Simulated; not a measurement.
**Smallest direct gap on the k points sampled of zinc-blende HgS (metastable phase) at several levels of theory**

No measured gap is used here.

```json
[
 {"level (code)": "LDA+SOC", "value (eV)": "0.11"},
 {"level (code)": "PBE+SOC", "value (eV)": "0.11"},
 {"level (code)": "PBEsol+SOC", "value (eV)": "0.11"},
 {"level (code)": "B3LYP (VWN-RPA form)", "value (eV)": "0.60"},
 {"level (code)": "HSE06", "value (eV)": "0.43"},
 {"level (code)": "HSE06+SOC", "value (eV)": "0.38"},
 {"level (code)": "PBE0", "value (eV)": "0.99"},
 {"level (code)": "PBE0+SOC", "value (eV)": "0.95"},
 {"level (code)": "Hartree–Fock", "value (eV)": "6.53"}
]
```

At these levels the smallest gap is indirect and lower: LDA+SOC 0.04, PBE+SOC 0.04, PBEsol+SOC 0.04 eV. Their bands are inverted at Γ: the s-like level that is the conduction-band edge under the hybrids lies below the p-like valence-band top, and the small gap is opened by spin–orbit coupling among the p-like levels. So these gaps aren't the same quantity as the hybrids' gaps. Computed values are for a static lattice. Levels without +SOC have no spin–orbit coupling; where heavier elements are present it shifts gaps, mostly down, and can invert bands.  Values are at the measured cell. Cutoffs and k meshes differ between the levels. The program's density-functional and Hartree–Fock values are scalar-relativistic unless marked +SOC, with PAW data made under PBE.

The program is a first-principles code.
